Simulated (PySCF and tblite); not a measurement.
Values are calculated unless marked as measured or tabulated.
# Barrier and rate of a pyramidal inversion

System: C₅H₁₁N, numbered as in [CH3:1][N:2]1[CH2:3][C:4]1([CH3:5])[CH3:6].

Motion: pyramidal inversion at N2. Level: PBE0/pcSseg-1 + D3(BJ), IEF-PCM methanol on GFN2-xTB stationary points, with GFN2-xTB thermal terms. Rates follow Eyring's equation with the number of equivalent paths and no tunnelling. Shieldings: GIAO at the same DFT level; methyl-like tops are averaged, other torsions stay as in the two minima; line shapes leave out couplings; of unlike H on one atom, [a] is the less shielded. (PySCF 2.14 with density fitting, tblite 0.8.)

```csv
point,symmetry,E(GFN2) kcal/mol,E(DFT) kcal/mol,ZPE change kcal/mol,lowest mode cm⁻¹,dipole D
start,C1,0.0,0.0,0.00,133,1.83
saddle,Cs,13.8,17.0,-1.19,337i,0.42
end,C1,0.0,0.0,0.00,132,1.83
```

- Electronic barrier: 17.0 kcal/mol
- Barrier with zero-point energy: 15.8 kcal/mol
- ΔH‡ (298 K): 15.8 kcal/mol
- ΔS‡ (298 K, symmetry apart): 0.1 cal/(mol K)
- Paths: 1 equivalent path
- End point: the same structure with atoms interchanged, or its mirror image
- Mean lifetime of the start against this motion at 298 K: 57 ms
- Launched as `OMP_NUM_THREADS=1 python ens_run.py task.json out`

| T/K | ΔG‡ kcal/mol | k s⁻¹ |
| --- | --- | --- |
| 200 | 15.7 | 2.6×10⁻⁵ |
| 250 | 15.7 | 0.091 |
| 298 | 15.8 | 18 |
| 350 | 15.8 | 1020 |
| 400 | 15.8 | 1.9×10⁴ |

ΔG and ΔG‡ leave out symmetry numbers and mirror images; rates count paths: 1 out.

Sites that the motion interchanges:

```json
{"nucleus": "¹³C", "site": "C5", "ppm": "30.4", "scale": "δ against TMS"}
{"nucleus": "¹³C", "site": "C6", "ppm": "17.1", "scale": "δ against TMS"}
{"nucleus": "¹H", "site": "H on C3 [a]", "ppm": "1.40", "scale": "δ against TMS"}
{"nucleus": "¹H", "site": "H on C3 [b]", "ppm": "0.93", "scale": "δ against TMS"}
```

| nucleus | sites | ¹H MHz | spread Hz | coalescence K | k there s⁻¹ |
| --- | --- | --- | --- | --- | --- |
| ¹³C | C5 / C6 | 80 | 268 | 342 | 599 |
| ¹³C | C5 / C6 | 360 | 1208 | 365 | 2690 |
| ¹³C | C5 / C6 | 600 | 2012 | 374 | 4500 |
| ¹H | H on C3 [a] / H on C3 [b] | 80 | 38 | 316 | 83 |
| ¹H | H on C3 [a] / H on C3 [b] | 360 | 169 | 336 | 374 |
| ¹H | H on C3 [a] / H on C3 [b] | 600 | 282 | 343 | 628 |
